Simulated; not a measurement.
Stretching the C1–O2 bond in CH4O (SMILES CO) (multiplicity 1 held, fragments rigid). Energies count from the point at 1.421 Å.
Geometry at that point (charge 0, multiplicity 1):
```xyz
6

C     -0.630     0.155     0.150
O      0.679    -0.248    -0.229
H     -0.799     0.050     1.228
H     -1.325    -0.502    -0.371
H     -0.846     1.188    -0.143
H      1.317     0.317     0.217
```

R- and RO- levels are restricted; in cc, def2 and unpolarised 6-31G sets they are followed outwards from rest. U- levels take the lowest unrestricted solution at each point, which mixes spins at long bonds. Active spaces are followed from a long bond inwards. Levels need not reach the same state.

Frozen-core correlation.

The values were computed with Gaussian orbitals. Each number belongs to the level named beside it.

Energies in eV.

```
R (Å)  R-MP2/cc-pVDZ  U-MP2/cc-pVDZ  SC-NEVPT2 on CASSCF(4,3)/cc-pVDZ  FIC-NEVPT4(SD) on CASSCF(4,3)/cc-pVDZ  FIC-MRCISD+Q on CASSCF(4,3)/cc-pVDZ
-----  -------------  -------------  --------------------------------  -------------------------------------  -----------------------------------
1.137           2.61           2.61                              2.75                                   2.66                                 2.64
1.279           0.47           0.47                              0.53                                   0.49                                 0.48
1.421           0.00           0.00                              0.00                                   0.00                                 0.00
1.563           0.29           0.29                              0.25                                   0.26                                 0.27
1.705           0.91           0.91                              0.83                                   0.83                                 0.84
1.918           1.98           2.64                              1.84                                   1.80                                 1.82
2.131           2.99           3.76                              2.76                                   2.66                                 2.67
2.486           4.29           4.29                              3.76                                   3.57                                 3.58
2.841           5.08           4.42                              4.20                                   3.97                                 3.97
3.268           5.42           4.48                              4.38                                   4.14                                 4.14
3.836           5.07           4.50                              4.44                                   4.19                                 4.20
4.546           3.92           4.51                              4.45                                   4.21                                 4.21
```

Doubts at one or more of the structures used: a restricted determinant that unrestricted orbitals would lower (R-MP2/cc-pVDZ); a spin-contaminated determinant (U-MP2/cc-pVDZ); active orbitals that take no part (SC-NEVPT2 on CASSCF(4,3)/cc-pVDZ, FIC-NEVPT4(SD) on CASSCF(4,3)/cc-pVDZ, FIC-MRCISD+Q on CASSCF(4,3)/cc-pVDZ).
